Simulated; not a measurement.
Predicting a hybrid from its neighbours: C5H8 (1,1-dimethylallene)

C5H8 has 13 atoms, charge 0, and is taken as a singlet. As SMILES, `C=C=C(C)C`. Geometry: relaxed at PBE0-D4/def2-TZVP.

The HOMO–LUMO gap y, in eV, basis def2-SVP; a is the functional's share of exact exchange. Programs: an electronic-structure code.

| functional | program | a | y (eV) |
| --- | --- | --- | --- |
| BLYP | unnamed code | 0 | 5.44 |
| revPBE | unnamed code | 0 | 5.46 |
| B3LYP | unnamed code | 0.2 | 7.21 |
| PBE0 | unnamed code | 0.25 | ? |
| r2SCAN0 | unnamed code | 0.25 | 7.90 |
| BHLYP | unnamed code | 0.5 | 9.87 |

Problem. Fit y = c + s·a to the known rows and predict PBE0.

Solution. 
1. Means of the 5 rows: a = 0.1900, y = 7.176.
2. Σ(Δa)² = 0.172, Σ(Δa·Δy) = 1.5348, so the slope is 1.5348/0.172 = 8.9233.
3. Intercept: 7.176 − (8.9233) × 0.1900 = 5.481. The largest residual of the fit is 0.19.
4. PBE0: 5.481 + (8.9233) × 0.25 = 7.71 eV.

The run gave 7.64 eV, so the prediction is off by +0.07 eV, within the scatter of the fit. Exact exchange lowers occupied levels and raises empty ones.

Run times: 6 timed runs behind this (inputs of 13 atoms) needed 3.3 to 6 s of wall time each (median 3.9 s), on one thread of AMD EPYC 9R45 (Zen 5). The hosts were shared, and the program was a development build.
